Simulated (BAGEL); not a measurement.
# C2H3NO− (SMILES [H]/N=C\[CH][O-]): UHF/STO-3G (density fitting with qzvpp-jkfit)

Aim: the vertical ionisation energy of C2H3NO− at UHF/STO-3G (density fitting with qzvpp-jkfit), from 2 runs. 

The results are computed with BAGEL 1.2.2.

2 further runs of the same task are left out: 2 set aside as unsound or not needed. Runs told in other sessions of the task aren't counted.

## (1) Starting point

The species is C2H3NO− (7 atoms), meant as a doublet with charge -1. As SMILES, `[H]/N=C\[CH][O-]`. Geometry: relaxed at GFN2-xTB.

Bond lengths: N1–C2 1.324 Å, C2–C3 1.403 Å, C3–O4 1.265 Å, N1–H5 1.026 Å, C2–H6 1.095 Å, C3–H7 1.125 Å. Angles: N1–C2–C3 128.6°, C2–C3–O4 127.8°, N1–C2–H6 114.8°, C3–C2–H6 116.6°, C2–N1–H5 108.3°, C2–C3–H7 114.2°, O4–C3–H7 118.0°.

## (2) The energy at UHF/STO-3G (density fitting with qzvpp-jkfit)

The input, input.json:

```json
{ "bagel": [

{
  "title": "molecule",
  "basis": "sto-3g",
  "df_basis": "qzvpp-jkfit",
  "angstrom": "true",
  "geometry": [
    { "atom": "N", "xyz": [   -0.998350,    1.211340,   -0.111310 ] },
    { "atom": "C", "xyz": [    0.080290,    0.547250,    0.272760 ] },
    { "atom": "C", "xyz": [    0.455340,   -0.768620,   -0.038270 ] },
    { "atom": "O", "xyz": [   -0.166920,   -1.602110,   -0.758710 ] },
    { "atom": "H", "xyz": [   -1.560900,    0.593870,   -0.706640 ] },
    { "atom": "H", "xyz": [    0.761830,    1.110850,    0.918180 ] },
    { "atom": "H", "xyz": [    1.428700,   -1.092590,    0.423980 ] }
  ]
},
{ "title": "uhf", "charge": -1, "nopen": 1 },
{ "title": "print", "file": "orbitals.molden", "orbitals": "true" }

]}
```

On the command line:

```console
$ BAGEL_NUM_THREADS=1 BAGEL input.json > input.out
```

Output:

```text
* using 1 threads per process

  ===============================================================
  ===============================================================

  *** Geometry ***

  { "atom" : "N", "xyz" : [     -1.886608,      2.289101,     -0.210345 ] },
  { "atom" : "C", "xyz" : [      0.151726,      1.034153,      0.515442 ] },
  { "atom" : "C", "xyz" : [      0.860468,     -1.452481,     -0.072320 ] },
  { "atom" : "O", "xyz" : [     -0.315433,     -3.027549,     -1.433754 ] },
  { "atom" : "H", "xyz" : [     -2.949674,      1.122252,     -1.335356 ] },
  { "atom" : "H", "xyz" : [      1.439650,      2.099202,      1.735109 ] },
  { "atom" : "H", "xyz" : [      2.699852,     -2.064696,      0.801206 ] },

  Number of auxiliary basis functions:      358

  Since a DF basis is specified, we compute 2- and 3-index integrals:
    o Being stored without compression. Storage requirement is 0.002 GB

  Number of basis functions:       23
  Number of electrons      :       30

    * METHOD: MOLECULE                             0.14

  *** Open-shell HF ***

  === Nuclear Repulsion ===
   103.6106613114

      * DIIS with orbital gradients will be used.

  === UHF iteration (sto-3g) ===
      0       -203.72784570          0.05875568           0.02
      1       -203.84568426          0.03538351           0.02
      2       -203.88526305          0.01844819           0.02
      3       -203.90141441          0.00346245           0.02
      4       -203.90772811          0.00245555           0.02
      5       -203.91184183          0.00087261           0.02
      6       -203.91205502          0.00039894           0.02
      7       -203.91209011          0.00020759           0.02
      8       -203.91210752          0.00012765           0.02
      9       -203.91211579          0.00007663           0.02
     10       -203.91212025          0.00002898           0.02
     11       -203.91212085          0.00001627           0.02
     12       -203.91212109          0.00001035           0.02
     13       -203.91212118          0.00000518           0.02
     14       -203.91212120          0.00000164           0.02
     15       -203.91212120          0.00000077           0.02
     16       -203.91212120          0.00000056           0.02
     17       -203.91212120          0.00000034           0.02
     18       -203.91212120          0.00000014           0.02
     19       -203.91212120          0.00000004           0.02
     20       -203.91212120          0.00000001           0.02
     21       -203.91212120          0.00000001           0.02
    * SCF iteration converged.

    * S^2 (UHF) is 0.9349

    * Permanent dipole moment:
           (   -0.235332,     0.299430,    -0.020703) a.u.

    * METHOD: UHF                                  0.54

    * METHOD: PRINT                                0.00

  ===============================================================
```

It took 0.85 s on 1 thread of Arm Neoverse N1, shared host; peak memory 0.084 GiB.

## (3) Singlet neutral C2H3NO at the same level

The input, input.json:

```json
{ "bagel" : [

{
  "title" : "molecule",
  "basis" : "sto-3g",
  "df_basis" : "qzvpp-jkfit",
  "angstrom" : "true",
  "geometry" : [
    { "atom" : "N", "xyz" : [   -0.998350,    1.211340,   -0.111310 ] },
    { "atom" : "C", "xyz" : [    0.080290,    0.547250,    0.272760 ] },
    { "atom" : "C", "xyz" : [    0.455340,   -0.768620,   -0.038270 ] },
    { "atom" : "O", "xyz" : [   -0.166920,   -1.602110,   -0.758710 ] },
    { "atom" : "H", "xyz" : [   -1.560900,    0.593870,   -0.706640 ] },
    { "atom" : "H", "xyz" : [    0.761830,    1.110850,    0.918180 ] },
    { "atom" : "H", "xyz" : [    1.428700,   -1.092590,    0.423980 ] }
  ]
},
{ "title" : "hf" },
{ "title" : "print", "file" : "orbitals.molden", "orbitals" : "true" }

]}
```

On the command line:

```console
$ BAGEL_NUM_THREADS=1 BAGEL input.json > input.out
```

Output:

```text
* using 1 threads per process

  ===============================================================
  ===============================================================

  *** Geometry ***

  { "atom" : "N", "xyz" : [     -1.886608,      2.289101,     -0.210345 ] },
  { "atom" : "C", "xyz" : [      0.151726,      1.034153,      0.515442 ] },
  { "atom" : "C", "xyz" : [      0.860468,     -1.452481,     -0.072320 ] },
  { "atom" : "O", "xyz" : [     -0.315433,     -3.027549,     -1.433754 ] },
  { "atom" : "H", "xyz" : [     -2.949674,      1.122252,     -1.335356 ] },
  { "atom" : "H", "xyz" : [      1.439650,      2.099202,      1.735109 ] },
  { "atom" : "H", "xyz" : [      2.699852,     -2.064696,      0.801206 ] },

  Number of auxiliary basis functions:      358

  Since a DF basis is specified, we compute 2- and 3-index integrals:
    o Being stored without compression. Storage requirement is 0.002 GB

  Number of basis functions:       23
  Number of electrons      :       30

    * METHOD: MOLECULE                             0.13

  *** RHF ***

  === Nuclear Repulsion ===
   103.6106613114

      * DIIS with orbital gradients will be used.

  === RHF iteration (sto-3g) ===
      0       -203.82302580          0.03891613           0.01
      1       -203.91074730          0.03224107           0.01
      2       -204.03162283          0.00233371           0.01
      3       -204.03378196          0.00082852           0.01
      4       -204.03402861          0.00035732           0.01
      5       -204.03406791          0.00011540           0.01
      6       -204.03407167          0.00002010           0.01
      7       -204.03407181          0.00000843           0.01
      8       -204.03407184          0.00000294           0.01
      9       -204.03407184          0.00000140           0.01
     10       -204.03407184          0.00000051           0.01
     11       -204.03407184          0.00000018           0.01
     12       -204.03407184          0.00000010           0.01
     13       -204.03407184          0.00000004           0.01
     14       -204.03407184          0.00000001           0.01
     15       -204.03407184          0.00000001           0.01
    * SCF iteration converged.

    * Permanent dipole moment:
           (   -0.420780,     0.160309,    -0.190643) a.u.

    * METHOD: HF                                   0.25

    * METHOD: PRINT                                0.00

  ===============================================================
```

It took 0.54 s on 1 thread of Arm Neoverse N1, shared host; peak memory 0.084 GiB.

## (4) What came out

At UHF/STO-3G (density fitting with qzvpp-jkfit):

```
                                           quantity          value
                      doublet C2H3NO−: total energy  -203.91212 Eh
                              doublet C2H3NO−: ⟨S²⟩          0.935
               singlet neutral C2H3NO: total energy  -204.03407 Eh
              singlet neutral C2H3NO: dipole moment         1.24 D
                singlet neutral C2H3NO: HOMO energy       -9.52 eV
                singlet neutral C2H3NO: LUMO energy        4.51 eV
              singlet neutral C2H3NO: HOMO–LUMO gap       14.04 eV
vertical detachment energy (to the singlet neutral)      -3.318 eV
```

In words: The species is unbound against losing an electron at this level, by 3.32 eV (−320 kJ/mol); missing correlation or diffuse functions can give that sign where the real anion is bound. In a minimal basis such a difference can be off by several eV, whatever the method. ⟨S²⟩ (doublet C2H3NO−) is 0.93 where a pure doublet has 0.75: the reference is spin-contaminated.
